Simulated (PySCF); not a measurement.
**One shape, several levels: BH2ClO (SMILES OBCl)**

Aim: a comparison of 4 runs (HF/cc-pVDZ, HF/cc-pV(D+d)Z, HF/cc-pVTZ, HF/cc-pV(T+d)Z) of BH2ClO. 

The calculation is run with PySCF 2.14.0.

## 1. The structure to begin with

The species is BH2ClO (5 atoms), meant as a singlet with charge 0. As SMILES, `OBCl`. The coordinates come from a PBE0-D4/def2-TZVP relaxation. This is one conformer, not always the lowest.

Bond lengths: O1–B2 1.340 Å, B2–Cl3 1.766 Å, O1–H4 0.963 Å, B2–H5 1.189 Å. Angles: O1–B2–Cl3 121.0°, O1–B2–H5 119.8°, Cl3–B2–H5 119.2°, B2–O1–H4 113.9°.

## 2. The polarisability at HF/cc-pVDZ (run 1)

Contents of mol.xyz:

```xyz
5
BClH2O
O     -0.863300    -0.618600    -0.002900
B      0.379000    -0.137200     0.137900
Cl     0.788600     1.496000    -0.395300
H     -1.477700     0.001200    -0.409700
H      1.223300    -0.815100     0.628600
```

Contents of calc.py:

```python
# OBCl
import numpy
from pyscf import gto, scf
from pyscf.prop.polarizability import rhf

system = gto.M(
    atom='mol.xyz',
    basis='cc-pvdz',
    spin=0,
    verbose=4,
    max_memory=1860,
)

mf = scf.RHF(system)
mf.conv_tol = 1e-10
mf.kernel()
if not mf.converged:
    mf = mf.newton().run(mf.mo_coeff, mf.mo_occ)

e_final = mf.e_tot
print(f'total energy: {e_final:.8f} hartree')
pol = rhf.Polarizability(mf)
alpha = pol.polarizability()
print('isotropic polarizability %.4f bohr^3' % (numpy.trace(alpha) / 3))
alpha_w = pol.polarizability_with_freq(freq=0.0774)
beta = pol.hyper_polarizability()
```

Started as:

```sh
$ OMP_NUM_THREADS=1 python calc.py
```

Log:

```text
PySCF version 2.14.0

[... 59 lines left out ...]
converged SCF energy = -560.318065142324
total energy: -560.31806514 hartree
[... 2 lines left out ...]
isotropic polarizability 22.5743 bohr^3
```

It took 6.9 s on 1 thread of Arm Neoverse V1, shared host; peak memory 0.12 GiB.

## 3. The response to a field at HF/cc-pV(D+d)Z (run 2)

Contents of geometry.xyz:

```xyz
5

O     -0.863300    -0.618600    -0.002900
B      0.379000    -0.137200     0.137900
Cl     0.788600     1.496000    -0.395300
H     -1.477700     0.001200    -0.409700
H      1.223300    -0.815100     0.628600
```

Contents of input.py:

```python
import numpy
from pyscf import gto
from pyscf.prop.polarizability import rhf

mol = gto.Mole()
mol.atom = 'geometry.xyz'
mol.max_memory = 1860
mol.basis = 'cc-pv(d+d)z'
mol.charge = 0
mol.verbose = 3
mol.build()

mf = mol.RHF()
mf.conv_tol = 1e-10
mf.kernel()
if not mf.converged:
    mf = mf.newton().run(mf.mo_coeff, mf.mo_occ)

etot = mf.e_tot
print('Final energy', etot)
pol = rhf.Polarizability(mf)
alpha = pol.polarizability()
print('isotropic polarizability %.4f bohr^3' % (numpy.trace(alpha) / 3))
alpha_w = pol.polarizability_with_freq(freq=0.0774)
beta = pol.hyper_polarizability()
```

Started as:

```sh
$ OMP_NUM_THREADS=1 python input.py
```

Log:

```text
converged SCF energy = -560.319518704892
Final energy -560.3195187048916
isotropic polarizability 22.6530 bohr^3
```

Run time: 9.3 s. Hardware: 1 thread of Arm Neoverse V1, shared host; peak memory 0.14 GiB.

Run 3 isn't shown in full; the table further down has it.

## 4. The response to a field at HF/cc-pV(T+d)Z (run 4)

Contents of job.py:

```python
import numpy
from pyscf import gto, scf
from pyscf.prop.polarizability import rhf

mol = gto.M(
    atom='''
O   -0.863300  -0.618600  -0.002900
B    0.379000  -0.137200   0.137900
Cl   0.788600   1.496000  -0.395300
H   -1.477700   0.001200  -0.409700
H    1.223300  -0.815100   0.628600
''',
    verbose=4,
    basis='cc-pv(t+d)z',
    charge=0,
    max_memory=1860,
)

mf = scf.RHF(mol)
mf.conv_tol = 1e-10
mf.kernel()
if not mf.converged:
    mf = mf.newton().run(mf.mo_coeff, mf.mo_occ)

etot = mf.e_tot
print('E = %.10f Eh' % etot)
pol = rhf.Polarizability(mf)
alpha = pol.polarizability()
print('isotropic polarizability %.4f bohr^3' % (numpy.trace(alpha) / 3))
alpha_w = pol.polarizability_with_freq(freq=0.0774)
beta = pol.hyper_polarizability()
```

Started as:

```sh
$ OMP_NUM_THREADS=1 python job.py
```

Log:

```text
PySCF version 2.14.0

[... 61 lines left out ...]
converged SCF energy = -560.367933571697
[... 3 lines left out ...]
isotropic polarizability 27.0164 bohr^3
```

Wall time 2.8 min (1 thread of Arm Neoverse V1, shared host); peak memory 0.39 GiB.

## 5. Overview of the runs

```csv
run,level,energy (Eh),dipole moment (D),HOMO energy (eV),LUMO energy (eV),wall time
1,HF/cc-pVDZ,-560.318065,1.12,-12.46,3.65,6.9 s
2,HF/cc-pV(D+d)Z,-560.319519,1.12,-12.46,3.63,9.3 s
3,HF/cc-pVTZ,-560.367164,0.99,-12.55,3.29,2.4 min
4,HF/cc-pV(T+d)Z,-560.367934,0.99,-12.55,3.28,2.8 min
```

Convergence of the total energy of singlet BH2ClO with the basis set, against the last point:

```csv
basis set,from the last (mEh),wall time
cc-pVDZ,+49.868,6.9 s
cc-pV(D+d)Z,+48.415,9.3 s
cc-pVTZ,+0.770,2.4 min
cc-pV(T+d)Z,+0.000,2.8 min
```

Convergence of the dipole moment of singlet BH2ClO with the basis set, against the last point:

```csv
basis set,from the last (D),wall time
cc-pVDZ,+0.1305,6.9 s
cc-pV(D+d)Z,+0.1251,9.3 s
cc-pVTZ,+0.0023,2.4 min
cc-pV(T+d)Z,+0.0000,2.8 min
```

## 6. Outcome

| quantity | value |
| --- | --- |
| run 4: total energy | -560.36793 Eh |
| run 4: dipole moment | 0.99 D |
| run 4: HOMO energy | -12.55 eV |
| run 4: LUMO energy | 3.28 eV |
| run 4: HOMO–LUMO gap | 15.83 eV |
| run 4: mean static polarisability | 27.0 bohr³ |
| run 4: mean polarisability at ω = 0.0774 Eh | 27.5 bohr³ |

The dipole moment (its size) runs from 0.99 D (HF/cc-pV(T+d)Z) to 1.12 D (HF/cc-pVDZ). The HOMO–LUMO gap runs from 15.83 eV (HF/cc-pV(T+d)Z) to 16.11 eV (HF/cc-pVDZ). All runs together took 5.4 min, the longest 2.8 min.
